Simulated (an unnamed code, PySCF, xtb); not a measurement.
Isomers of C3H6O. All species are isolated molecules in the gas phase. One relaxed conformer stands for each flexible species; it need not be the lowest. Strings in code marks are SMILES.

Quantity: electronic energy of isomers of C3H6O relative to `CC(C)=O`, in kcal/mol. The restricted reference of `C=CCO` and `C/C=C\O` is unstable towards unrestricted orbitals.

Level 1: frozen-core CCSD(T)/6-31g // B3LYP-D3(BJ)/def2-TZVP (unnamed code)
Level 2: BP86/6-31G* // B3LYP-D3(BJ)/def2-TZVP (PySCF)
Level 3: M06-2X/6-31G* // B3LYP-D3(BJ)/def2-TZVP (PySCF)
Level 4: GFN2-xTB (xtb)

| species | level 1 | level 2 | level 3 | level 4 |
|---|---|---|---|---|
| `C/C=C\O` (C–C–O–H torsion 180°) | 19.0 | 21.5 | 20.6 | 15.0 |
| `C[C@@H]1CO1` | 39.5 | 27.4 | 25.6 | 10.8 |
| `CCC=O` (C–C–C–O torsion 124°) | 8.24 | 7.75 | 7.85 | 8.71 |
| `OC1CC1` (H–O–C–C torsion 144°) | 35.3 | 32.0 | 27.3 | 15.9 |
| `C1COC1` | 39.6 | 30.1 | 29.0 | 13.4 |
| `C=COC` (C–C–O–C torsion 0°) | 28.1 | 25.9 | 24.6 | 17.0 |
| `C=CCO` (C–C–C–O torsion -128°, C–C–O–H torsion -169°) | 24.3 | 31.0 | 28.7 | 24.5 |
| `C=C(C)O` (C–C–O–H torsion 0°) | 14.0 | 16.6 | 15.3 | 9.81 |
